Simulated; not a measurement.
**Rock-salt SrTe**

These are HSE06 (plane waves, PAW) values and carry that method's errors.

Numerical settings: plane-wave cutoff 520 eV, 8×8×8 k mesh, finite displacements, scalar-relativistic PAW data made under PBE.

Cell (relaxed at this level):

```
SrTe
1.0
    0.00000     3.34761     3.34761
    3.34761     0.00000     3.34761
    3.34761     3.34761     0.00000
Sr Te
1 1
Direct
  0.00000   0.00000   0.00000
  0.50000   0.50000   0.50000
```

| Quantity | Result |
|---|---|
| zone-centre TO phonon frequency | 115 cm⁻¹ |

Spin–orbit coupling is not included.

Cost on a shared machine: very roughly 2.7 core-hours.
